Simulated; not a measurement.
# Relaxing Cu3B

These are results of an electronic-structure code, DFT PBE, scalar-relativistic, plane waves, PAW, not measurements. Cutoff 420 eV, Γ-centred k mesh, Gaussian smearing, no spin polarisation in the final step.

Cu3B was placed on the A15 structure type (Pm-3n, No. 223), with B in place of Si, Cu in place of Cr, at a guessed volume.

```xyz
8
Lattice="4.5287 0.0000 0.0000 0.0000 4.5287 0.0000 0.0000 0.0000 4.5287" Properties=species:S:1:pos:R:3 pbc="T T T"
Cu    0.0000    2.2644    1.1322
Cu    0.0000    2.2644    3.3966
Cu    1.1322    0.0000    2.2644
Cu    3.3966    0.0000    2.2644
Cu    2.2644    3.3966    0.0000
Cu    2.2644    1.1322    0.0000
B     0.0000    0.0000    0.0000
B     2.2644    2.2644    2.2644
```

Cell and atoms relax at zero pressure; the relaxation can't lower the symmetry of the start. After a coarse first stage the cell is made exact in the group found at 0.06 Å.

Energies over the elements count from the elements' standard structures at the same level, with no empirical corrections.

(1) What does it relax into?

(2) What are its volume, energy, density and gap?

## Answers

(1) It keeps Pm-3n (No. 223). The result has the A15 structure. Conventional cell: a = 4.394 Å. Cu has 2 Cu at 2.20 Å, 4 B at 2.46 Å and 8 Cu at 2.69 Å; B has 12 Cu at 2.46 Å.

```
Cu B
1.0
     4.39423    0.00000    0.00000
     0.00000    4.39423    0.00000
     0.00000    0.00000    4.39423
Cu B
6 2
Cartesian
  0.0000 2.1971 1.0986
  0.0000 2.1971 3.2957
  1.0986 0.0000 2.1971
  3.2957 0.0000 2.1971
  2.1971 3.2957 0.0000
  2.1971 1.0986 0.0000
  0.0000 0.0000 0.0000
  2.1971 2.1971 2.1971
```

(2) The volume per atom is 10.61 Å³ and the density is 7.88 g/cm³. The energy over the elements is 0.49 eV/atom. The gap on the 8×8×8 mesh is 0 eV (a metal).

The final run used a 8×8×8 mesh on its 8-atom cell and 0.10 eV smearing. For metals, differences of a few meV/atom aren't resolved. Symmetry constrained the relaxation, so the result can be a saddle point.

Cost: 3 runs of about 1.2 core-minutes in all, on Arm Neoverse V2 (shared hosts).